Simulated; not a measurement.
`C#CCC(C)=O` + H₂O → acetic acid + `C#CC` at 700 K and 1 bar (formal hydrolysis of a C–C bond).

Computed with an electronic-structure code on PBE0-D4/def2-TZVP structures; ΔE is electronic, products minus reactants. CCSD(T)/CBS is the MP2 limit (def2-TZVPP, def2-QZVPP) plus CCSD(T) − MP2 in def2-TZVPP, frozen cores. This one scheme is used for every species. Each species was taken in one conformer, which may not be the lowest.

| species | CCSD(T)/CBS energy (Eh) | H − E (kJ/mol) | S (J/(mol·K)) |
| --- | --- | --- | --- |
| `C#CCC(C)=O` | -268.97434 | 326.3 | 466.7 |
| H₂O | -76.37941 | 80.5 | 218.4 |
| `CC(=O)O` | -228.87529 | 215.3 | 365.4 |
| `C#CC` | -116.49627 | 191.4 | 312.9 |

H − E and S are ideal-gas, rigid-rotor, harmonic terms from PBE0-D4/def2-TZVP, for one conformer and one mirror image of each species. 1 Eh = 2625.50 kJ/mol, R = 8.31446 J/(mol·K).

Problem. By hand: ΔE, ΔH, ΔS and ΔG.

Solution. ΔE = (-228.87529) + (-116.49627) − (-268.97434) − (-76.37941) = -0.01781 Eh = -46.8 kJ/mol. Δ(H − E) = 215.3 + 191.4 − 326.3 − 80.5 = -0.1, so ΔH = -46.9 kJ/mol. ΔS = 365.4 + 312.9 − 466.7 − 218.4 = -6.8 J/(mol·K). ΔG = -46.9 − 700 × (-6.8)/1000 = -42.1 kJ/mol.

Problem. By hand: the equilibrium constant, and the temperature at which ΔG would vanish if ΔH and ΔS stayed fixed.

Solution. log₁₀ K = −ΔG/(RT ln 10) = 3.1. ΔG = 0 at ΔH/ΔS = 6897 K, far beyond where these terms or the molecules hold.

The number of gas molecules stays the same, so ΔS is small and ΔH decides. A doubt of 5 kJ/mol in ΔE shifts log₁₀ K by 0.4 here. Other conformers and mirror images would add mixing entropy, several J/(mol·K) or more a flexible species. Modes under 60 cm⁻¹, often nearly free rotors, make the harmonic entropy too high. These are equilibria of isolated gas molecules and say nothing of rates. Largest T1 diagnostic: 0.015 (customary marks: 0.02 for closed shells, 0.045 for open ones).

Wall times of runs on species here (3 to 12 atoms): PBE0-D4/def2-TZVPP single point (4 runs), 0.2 to 1.6 s each; CCSD(T)/def2-TZVPP single point (4 runs), 0.3 to 57 s each; MP2/def2-QZVPP single point (2 runs), 8.5 to 16 s each; PBE0-D4/def2-TZVP vibrational analysis (4 runs), 0.8 to 97 s each. They ran on 2 to 4 threads of Arm Neoverse V1 or Intel Xeon 6975P-C (where recorded). Some hosts were shared with other jobs. The program was a development build.
